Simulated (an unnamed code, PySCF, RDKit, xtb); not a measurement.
# NaNH2S: from the formula to a structure, part 2 of 3

Given the formula NaNH2S and nothing else, which arrangement of the atoms is the most stable in the gas at 200 K, and what are its properties?

xtb, the unnamed code and PySCF; isolated molecules. Earlier steps stand in the parts before.

**5. Refinement at B3LYP-D3(BJ)/def2-SVP**

3 candidates are relaxed at B3LYP-D3(BJ)/def2-SVP (chosen among the lowest in one piece). The first, c702a:

input.py

```python
# N[S][Na]
from pyscf import gto, dft
from pyscf.geomopt.geometric_solver import kernel as optimise

mol = gto.Mole()
mol.atom = [
    ('N', (-1.031292, 0.980861, -0.411119)),
    ('Na', (0.720466, 1.816414, 1.859198)),
    ('S', (-1.656102, 1.357312, 1.203901)),
    ('H', (-1.346189, 0.033965, -0.614018)),
    ('H', (-1.538591, 1.589778, -1.050542)),
]
mol.verbose = 3
mol.basis = 'def2-svp'
mol.spin = 0
mol.charge = 0
mol.max_memory = 1860
mol.build()

myscf = dft.RKS(mol)
myscf.xc = 'b3lyp'
myscf = myscf.density_fit(auxbasis='def2-universal-jkfit')
myscf.max_cycle = 100
myscf.disp = 'd3bj'
myscf.grids.level = 4
myscf.conv_tol = 1e-10
converged, mol_eq = optimise(myscf, maxsteps=100, convergence_set='GAU_TIGHT')
print('converged:', converged)
print(mol_eq.tostring())

myscf.reset(mol_eq)
mol = mol_eq
myscf.kernel()
if not myscf.converged:
    myscf = myscf.newton().run(myscf.mo_coeff, myscf.mo_occ)
e_final = myscf.e_tot
print('E = %.10f Eh' % e_final)
```

Started as:

```sh
$ OMP_NUM_THREADS=1 python input.py
```

The program printed:

```text
#|     Arguments passed to driver run_optimizer():      |#
convergence_set           GAU_TIGHT
maxiter                   100
----------------------------------------------------------
Custom engine selected.
Bonds will be generated from interatomic distances less than 1.20 times sum of covalent radii
Creating artificial bond to isolated atom: 2-3
15 internal coordinates being used (instead of 15 Cartesians)
Internal coordinate system (atoms numbered from 1):
Distance 1-3
Distance 1-4
Distance 1-5
Distance 2-3
Angle 3-1-4
Angle 3-1-5
Angle 4-1-5
Angle 1-3-2
Dihedral 4-1-3-2
Dihedral 5-1-3-2
Translation-X 1-5
Translation-Y 1-5
Translation-Z 1-5
Rotation-A 1-5
Rotation-B 1-5
Rotation-C 1-5
> ===== Optimization Info: ====
> Job type: Energy minimization
> Maximum number of optimization cycles: 100
> Initial / maximum trust radius (Angstrom): 0.100 / 0.300
> Convergence Criteria:
> Will converge when all 5 criteria are reached:
>  |Delta-E| < 1.00e-06
>  RMS-Grad  < 1.00e-05
>  Max-Grad  < 1.50e-05
>  RMS-Disp  < 4.00e-05
>  Max-Disp  < 6.00e-05
> === End Optimization Info ===

Geometry optimization cycle 1
Cartesian coordinates (Angstrom)
 Atom        New coordinates             dX        dY        dZ
   N  -1.031292   0.980861  -0.411119    0.000000 -0.000000  0.000000
  Na   0.720466   1.816414   1.859198    0.000000  0.000000  0.000000
   S  -1.656102   1.357312   1.203901    0.000000  0.000000  0.000000
   H  -1.346189   0.033965  -0.614018    0.000000  0.000000  0.000000
   H  -1.538591   1.589778  -1.050542    0.000000  0.000000  0.000000

WARN: Mole.unit (angstrom) is changed to Bohr

converged SCF energy = -616.252932544744
--------------- DFRKS_Scanner gradients ---------------
         x                y                z
0 N    -0.0088191614     0.0005415660     0.0057035652
1 Na     0.0033294631     0.0016751501     0.0047500851
2 S     0.0056350231    -0.0046602081    -0.0192783924
3 H    -0.0001452508     0.0022419974     0.0041176920
4 H     0.0000022673     0.0002061582     0.0046948275
----------------------------------------------
cycle 1: E = -616.252932545  dE = -616.253  norm(grad) = 0.0248248
Step    0 : Gradient = 1.110e-02/2.062e-02 (rms/max) Energy = -616.2529325447
Hessian Eigenvalues: 2.30000e-02 5.00000e-02 5.00000e-02 ... 2.84425e-01 4.46057e-01 4.46100e-01

Geometry optimization cycle 2
Cartesian coordinates (Angstrom)
 Atom        New coordinates             dX        dY        dZ
   N  -1.018397   0.998824  -0.350650    0.012895  0.017963  0.060469
  Na   0.672177   1.771579   1.716720   -0.048289 -0.044835 -0.142478
   S  -1.739736   1.361951   1.258543   -0.083634  0.004639  0.054642
   H  -1.287714   0.045658  -0.600298    0.058475  0.011693  0.013720
   H  -1.478112   1.600170  -1.036507    0.060479  0.010392  0.014035
converged SCF energy = -616.25684427873
--------------- DFRKS_Scanner gradients ---------------
         x                y                z
0 N    -0.0089690891    -0.0004804986     0.0018674373
1 Na     0.0034317552     0.0020086154     0.0059021038
2 S     0.0054820684    -0.0017425896    -0.0086603015
3 H     0.0000598743     0.0001510355     0.0004467229
4 H    -0.0000012514     0.0000653914     0.0004507014
----------------------------------------------
cycle 2: E = -616.256844279  dE = -0.00391173  norm(grad) = 0.0155991
Step    1 : Displace = 9.643e-02/1.570e-01 (rms/max) Trust = 1.000e-01 (=) Grad = 6.976e-03/1.040e-02 (rms/max) E (change) = -616.2568442787 (-3.912e-03) Quality = 1.632
Hessian Eigenvalues: 1.83588e-04 2.30030e-02 5.00000e-02 ... 4.34254e-01 4.46078e-01 3.25336e+00

Geometry optimization cycle 3
Cartesian coordinates (Angstrom)
 Atom        New coordinates             dX        dY        dZ
   N  -0.992798   1.025897  -0.263424    0.025599  0.027074  0.087226
  Na   0.581506   1.698288   1.490448   -0.090671 -0.073291 -0.226271
   S  -1.855195   1.367345   1.328696   -0.115458  0.005394  0.070153
   H  -1.198402   0.067152  -0.565929    0.089312  0.021494  0.034369
   H  -1.386977   1.619387  -1.001819    0.091136  0.019216  0.034688
converged SCF energy = -616.262055477674
--------------- DFRKS_Scanner gradients ---------------
         x                y                z
0 N    -0.0059965018    -0.0004781460     0.0002884740
1 Na     0.0011626096     0.0013823043     0.0046268900
2 S     0.0035363005     0.0012908525     0.0031277142
3 H     0.0008561261    -0.0026224288    -0.0035768125
4 H     0.0004469514     0.0004286460    -0.0044718150
----------------------------------------------
cycle 3: E = -616.262055478  dE = -0.0052112  norm(grad) = 0.0112107
Step    2 : Displace = 1.494e-01/2.545e-01 (rms/max) Trust = 1.414e-01 (+) Grad = 5.014e-03/6.022e-03 (rms/max) E (change) = -616.2620554777 (-5.211e-03) Quality = 0.916
Hessian Eigenvalues: 2.26693e-02 3.11007e-02 4.65571e-02 ... 4.33904e-01 4.46078e-01 2.69645e+00

[... 8 lines left out ...]
converged SCF energy = -616.250949023575
[... 21 lines left out ...]
converged SCF energy = -616.262273177652
[... 20 lines left out ...]
converged SCF energy = -616.263109176271
[... 20 lines left out ...]
converged SCF energy = -616.263168196234
[... 20 lines left out ...]
converged SCF energy = -616.263304927483
[... 20 lines left out ...]
converged SCF energy = -616.26335443537
[... 20 lines left out ...]
converged SCF energy = -616.263381747073
[... 20 lines left out ...]
converged SCF energy = -616.26338755276
[... 20 lines left out ...]
converged SCF energy = -616.263387675066
[... 7 lines left out ...]
----------------------------------------------
cycle 12: E = -616.263387675  dE = -1.22306e-07  norm(grad) = 9.04279e-05
Step   11 : Displace = 3.398e-04/3.881e-04 (rms/max) Trust = 2.828e-01 (+) Grad = 4.044e-05/6.744e-05 (rms/max) E (change) = -616.2633876751 (-1.223e-07) Quality = 1.167
Hessian Eigenvalues: 2.24205e-02 4.43385e-02 4.99876e-02 ... 4.43903e-01 4.53162e-01 4.85955e-01

Geometry optimization cycle 13
Cartesian coordinates (Angstrom)
 Atom        New coordinates             dX        dY        dZ
   N  -0.959048   1.038009  -0.229981    0.000008  0.000006  0.000095
  Na   0.548660   1.670159   1.395761   -0.000018  0.000171  0.000139
   S  -1.913550   1.358036   1.322158    0.000072  0.000113  0.000195
   H  -1.173543   0.083684  -0.526545   -0.000213  0.000093  0.000166
   H  -1.357157   1.633579  -0.959020   -0.000013  0.000125  0.000273
converged SCF energy = -616.263387684252
--------------- DFRKS_Scanner gradients ---------------
         x                y                z
0 N     0.0000010564    -0.0000017041    -0.0000048050
1 Na    -0.0000033911    -0.0000012367    -0.0000011351
2 S     0.0000023757    -0.0000028471    -0.0000027401
3 H     0.0000014279     0.0000010331    -0.0000023086
4 H     0.0000008757    -0.0000024187    -0.0000012154
----------------------------------------------
cycle 13: E = -616.263387684  dE = -9.18556e-09  norm(grad) = 8.90019e-06
Step   12 : Displace = 1.112e-04/1.344e-04 (rms/max) Trust = 3.000e-01 (+) Grad = 3.980e-06/5.207e-06 (rms/max) E (change) = -616.2633876843 (-9.186e-09) Quality = 0.798
Hessian Eigenvalues: 2.06260e-02 2.91931e-02 4.99863e-02 ... 4.46226e-01 4.83634e-01 5.15530e-01

Geometry optimization cycle 14
Cartesian coordinates (Angstrom)
 Atom        New coordinates             dX        dY        dZ
   N  -0.959096   1.038097  -0.229784   -0.000048  0.000088  0.000197
  Na   0.548674   1.670294   1.395904    0.000015  0.000134  0.000143
   S  -1.913528   1.358207   1.322402    0.000021  0.000171  0.000244
   H  -1.173680   0.083796  -0.526308   -0.000137  0.000112  0.000238
   H  -1.357213   1.633704  -0.958767   -0.000057  0.000126  0.000253
converged SCF energy = -616.263387684553
--------------- DFRKS_Scanner gradients ---------------
         x                y                z
0 N    -0.0000032218    -0.0000105929    -0.0000245495
1 Na    -0.0000042703    -0.0000005442    -0.0000004147
2 S     0.0000014859    -0.0000019775    -0.0000014109
3 H     0.0000036226     0.0000123144     0.0000037301
4 H     0.0000047146    -0.0000063849     0.0000104388
----------------------------------------------
cycle 14: E = -616.263387685  dE = -3.0127e-10  norm(grad) = 3.32073e-05
Step   13 : Displace = 3.247e-05/3.958e-05 (rms/max) Trust = 3.000e-01 (=) Grad = 1.485e-05/2.693e-05 (rms/max) E (change) = -616.2633876846 (-3.013e-10) Quality = 0.081
Hessian Eigenvalues: 3.25332e-03 2.39706e-02 4.99860e-02 ... 4.46243e-01 4.84540e-01 7.44425e-01

Geometry optimization cycle 15
Cartesian coordinates (Angstrom)
 Atom        New coordinates             dX        dY        dZ
   N  -0.959205   1.038294  -0.229394   -0.000109  0.000197  0.000390
  Na   0.548716   1.670505   1.396156    0.000042  0.000212  0.000251
   S  -1.913512   1.358536   1.322859    0.000016  0.000329  0.000456
   H  -1.173878   0.084003  -0.525858   -0.000198  0.000207  0.000450
   H  -1.357339   1.633918  -0.958343   -0.000126  0.000214  0.000424
converged SCF energy = -616.263387685877
--------------- DFRKS_Scanner gradients ---------------
         x                y                z
0 N    -0.0000048359    -0.0000155103    -0.0000346545
1 Na    -0.0000039081    -0.0000002211    -0.0000004599
2 S    -0.0000008242    -0.0000008474     0.0000010554
3 H     0.0000054258     0.0000161830     0.0000062600
4 H     0.0000064315    -0.0000068030     0.0000155692
----------------------------------------------
cycle 15: E = -616.263387686  dE = -1.324e-09  norm(grad) = 4.62979e-05
Step   14 : Displace = 1.614e-05/2.500e-05 (rms/max) Trust = 1.624e-05 (-) Grad = 2.071e-05/3.827e-05 (rms/max) E (change) = -616.2633876859 (-1.324e-09) Quality = 0.117
Poor-quality step dominated by net translation/rotation detected; will project out net forces and torques past this point.
Hessian Eigenvalues: 3.43665e-04 2.37458e-02 4.99867e-02 ... 4.46138e-01 4.84807e-01 7.31164e-01

Geometry optimization cycle 16
Cartesian coordinates (Angstrom)
 Atom        New coordinates             dX        dY        dZ
   N  -0.959235   1.038343  -0.229300   -0.000030  0.000049  0.000094
  Na   0.548729   1.670541   1.396200    0.000013  0.000036  0.000044
   S  -1.913520   1.358604   1.322955   -0.000007  0.000068  0.000097
   H  -1.173905   0.084041  -0.525767   -0.000027  0.000038  0.000090
   H  -1.357364   1.633960  -0.958271   -0.000025  0.000042  0.000072
converged SCF energy = -616.263387687241
--------------- DFRKS_Scanner gradients ---------------
         x                y                z
0 N    -0.0000020871    -0.0000111924    -0.0000245527
1 Na    -0.0000027250    -0.0000002987    -0.0000009119
2 S    -0.0000015537    -0.0000011173     0.0000006998
3 H     0.0000042978     0.0000088222     0.0000029421
4 H     0.0000043423    -0.0000034157     0.0000095812
----------------------------------------------
cycle 16: E = -616.263387687  dE = -1.36367e-09  norm(grad) = 3.11808e-05
Step   15 : Displace = 1.238e-05/1.677e-05 (rms/max) Trust = 8.071e-06 (-) Grad = 1.376e-05/2.441e-05 (rms/max) E (change) = -616.2633876872 (-1.364e-09) Quality = 0.390
Hessian Eigenvalues: 3.30375e-03 2.52202e-02 4.77625e-02 ... 2.74041e-01 4.46538e-01 4.91156e-01

Geometry optimization cycle 17
Cartesian coordinates (Angstrom)
 Atom        New coordinates             dX        dY        dZ
   N  -0.959237   1.038346  -0.229292   -0.000001  0.000003  0.000008
  Na   0.548730   1.670543   1.396201    0.000001  0.000003  0.000001
   S  -1.913522   1.358601   1.322953   -0.000003 -0.000003 -0.000002
   H  -1.173902   0.084033  -0.525770    0.000002 -0.000009 -0.000002
   H  -1.357362   1.633960  -0.958286    0.000002 -0.000000 -0.000015
converged SCF energy = -616.263387687619
--------------- DFRKS_Scanner gradients ---------------
         x                y                z
0 N     0.0000026703    -0.0000057510    -0.0000118389
1 Na    -0.0000022923    -0.0000002984    -0.0000010575
2 S    -0.0000009214    -0.0000018395    -0.0000006408
3 H     0.0000018635    -0.0000008841    -0.0000005018
4 H     0.0000009532     0.0000015701     0.0000017957
----------------------------------------------
cycle 17: E = -616.263387688  dE = -3.78009e-10  norm(grad) = 1.42329e-05
Step   16 : Displace = 8.044e-06/1.162e-05 (rms/max) Trust = 8.071e-06 (=) Grad = 5.677e-06/1.031e-05 (rms/max) E (change) = -616.2633876876 (-3.780e-10) Quality = 0.458
Hessian Eigenvalues: 3.30375e-03 2.52202e-02 4.77625e-02 ... 2.74041e-01 4.46538e-01 4.91156e-01
Converged! =D

converged: True
N          -0.95923669        1.03834641       -0.22929225
Na          0.54873037        1.67054336        1.39620102
S          -1.91352238        1.35860126        1.32295328
H          -1.17390232        0.08403287       -0.52576952
H          -1.35736201        1.63395961       -0.95828590
converged SCF energy = -616.263387687615
E = -616.2633876876 Eh
```

Energy change by step (eV): 0.0000, -0.1064, -0.2482, 0.0540, -0.2542, -0.2769, -0.2785, -0.2822, -0.2836, -0.2843, -0.2845, -0.2845, -0.2845, -0.2845, -0.2845, -0.2845, -0.2845.

After the run. Bond lengths: N1–Na2 2.306 Å, N1–S3 1.850 Å, Na2–S3 2.483 Å, N1–H4 1.022 Å, N1–H5 1.022 Å. Angles: N1–Na2–S3 45.3°, Na2–N1–S3 72.4°, N1–S3–Na2 62.3°, Na2–N1–H4 126.7°, Na2–N1–H5 126.7°, S3–N1–H4 107.3°, S3–N1–H5 107.3°, H4–N1–H5 104.8°.

**6. After refinement**

```
label     spin  r2SCAN-D4/def2-SVP (kcal/mol)  B3LYP-D3(BJ)/def2-SVP, relaxed (kcal/mol)                            note
c702a  singlet                            0.0                                        0.0  rearranged to [NH2]1[Na][S]1 ‡
c963a  singlet                            8.4                                       12.9
c083a  singlet                           20.0                                       25.3
```

‡ marks the bonded skeleton alone, with all bonds drawn single: no Lewis structure was assigned that passes a check against the bond lengths.

c702a: Bond lengths: N1–Na2 2.306 Å, N1–S3 1.850 Å, Na2–S3 2.483 Å, N1–H4 1.022 Å, N1–H5 1.022 Å. Angles: N1–Na2–S3 45.3°, Na2–N1–S3 72.4°, N1–S3–Na2 62.3°, Na2–N1–H4 126.7°, Na2–N1–H5 126.7°, S3–N1–H4 107.3°, S3–N1–H5 107.3°, H4–N1–H5 104.8°.

c963a: Bond lengths: N1–S3 1.776 Å, Na2–S3 2.519 Å, N1–H4 1.020 Å, N1–H5 1.020 Å. Angles: N1–S3–Na2 106.8°, S3–N1–H4 111.0°, S3–N1–H5 111.0°, H4–N1–H5 107.8°.

c083a: Bond lengths: N1–Na2 2.092 Å, N1–S3 1.721 Å, Na2–S3 2.706 Å, N1–H4 1.022 Å, S3–H5 1.390 Å. Angles: N1–Na2–S3 39.5°, Na2–N1–S3 89.9°, N1–S3–Na2 50.6°, Na2–N1–H4 161.7°, S3–N1–H4 107.3°, N1–S3–H5 106.4°, Na2–S3–H5 105.9°.

**7. Are they minima? Harmonic frequencies**

The lowest few in one piece go on as finalists. Harmonic vibrations at B3LYP-D3(BJ)/def2-SVP test each finalist and give the zero-point energy and the thermal terms. The first, c702a:

input.yaml

```yaml
crystal:
  periodic: [false, false, false]
  atoms:
    - {symbol: N, position_ang: [-0.959237, 1.038346, -0.229292]}
    - {symbol: Na, position_ang: [0.548730, 1.670543, 1.396201]}
    - {symbol: S, position_ang: [-1.913522, 1.358601, 1.322953]}
    - {symbol: H, position_ang: [-1.173902, 0.084033, -0.525770]}
    - {symbol: H, position_ang: [-1.357362, 1.633960, -0.958286]}
basis:
  gaussian:
    orbitals: def2-SVP
hamiltonian:
  xc: {name: B3LYP}
  dispersion: d3bj
scf:
  lower_state_search: off
phonons: {}
```

Started as:

```sh
$ dft run input.yaml --threads 1 --pin off --max-ram 2610MiB --events-out events.jsonl --progress --plain --runs-dir runs
```

The program printed (excerpt; [...] marks lines left out):

```text
Warning: RAYON_NUM_THREADS=1 ignored (pool sized by the plan → 1); use --threads N
Functional definition: B3LYP
  name "B3LYP"
[...]
586 factors; integrals over basis functions are off by at most 2.8e-4 eV
[...]
mean field -16769.20423713 eV, -616.2568891395 hartree, gradient 1.5e-6 eV, S^2 0.000000; 0 other end points of the search recorded, 0 dependent functions left out
[...]
Atom 3 at    -1.173902     0.084033    -0.525770 Å, force    -0.000155     0.000052    -0.000043 eV/Å
Atom 4 at    -1.357362     1.633960    -0.958286 Å, force    -0.000081    -0.000159    -0.000120 eV/Å
Dipole moment:     1.320809     0.110919    -0.162880 e Å
Vibrations: 265.64 346.58 412.72 623.94 957.88 1022.56 1579.31 3462.26 3531.95 cm⁻¹, zero-point energy 0.756480 eV
Checks for a lower state left out: stability, starts, cluster_reference, orbital_swaps, neighbouring_geometries, increment
```

It took 34 s on 1 thread of Arm Neoverse V1, shared host.

**8. Zero-point energy and free-energy terms**

At 200 K and 1 atm, ideal gas, rigid rotor and harmonic oscillator:

| label | SMILES | spin | point group | lowest mode (cm⁻¹) | zero-point (kcal/mol) | G − E (kcal/mol) |
| --- | --- | --- | --- | --- | --- | --- |
| c702a | [NH2]1[Na][S]1 ‡ | singlet | Cs | 266 | 17.4 | 6.9 |
| c963a | N[S][Na] | singlet | Cs | 108 | 16.8 | 5.9 |
| c083a | [NH]1[Na][SH]1 ‡ | singlet | C1 | 178 | 14.6 | 3.8 |

Chiral structures get −RT ln 2 for their mirror image.

‡ marks the bonded skeleton alone, with all bonds drawn single: no Lewis structure was assigned that passes a check against the bond lengths.

**9. Last filter: a higher level**

Each finalist gets a single point at CCSD(T)/def2-TZVPP.

c702a, CCSD(T)/def2-TZVPP:

input.yaml

```yaml
crystal:
  periodic: [false, false, false]
  atoms:
    - {symbol: "N", position_ang: [-0.959237, 1.038346, -0.229292]}
    - {symbol: Na, position_ang: [0.548730, 1.670543, 1.396201]}
    - {symbol: S, position_ang: [-1.913522, 1.358601, 1.322953]}
    - {symbol: H, position_ang: [-1.173902, 0.084033, -0.525770]}
    - {symbol: H, position_ang: [-1.357362, 1.633960, -0.958286]}
basis:
  gaussian:
    orbitals: def2-TZVPP
correlation:
  method: ccsd_t
  frozen_orbitals: {"N": 1, Na: 1, H: 0, S: 5}
total_charge: 0
```

Started as:

```sh
$ dft run input.yaml --threads 1 --pin off --max-ram 2610MiB --events-out events.jsonl --progress --plain --runs-dir runs
```

The program printed (excerpt; [...] marks lines left out):

```text
Warning: RAYON_NUM_THREADS=1 ignored (pool sized by the plan → 1); use --threads N
Functional definition: HF
  name "HF"
[...]
875 factors; integrals over basis functions are off by at most 1.1e-3 eV
[...]
mean field -16736.28315799 eV, -615.0470617959 hartree, gradient 2.1e-6 eV, S^2 0.000000; 0 other end points of the search recorded, 0 dependent functions left out
7 core orbitals not correlated: weight in the atoms' cores, before any rotation towards them, 1.000 or more for the frozen orbitals, at most 0.000 for the correlated occupied ones
reference -16736.28315799 eV, -615.0470617959 hartree; 11, 11 occupied and 115, 115 virtual orbitals, 875 factors
second order -15.45015105 eV of doubles, -0.00000000 eV of singles
cycle   1  -15.80731036 eV  change   -3.6e-1 eV  update   7.6e-2
[...]
cycle  10  -16.19569864 eV  change    1.3e-5 eV  update   2.7e-5
perturbative correction -0.57278890 eV, -0.0210496040 hartree
Total energy: -16753.05164553 eV, -615.6632923470 hartree
```

It took 25 s on 1 thread of Arm Neoverse V1, shared host; peak memory 0.73 GiB.

[end of part 2 of 3]
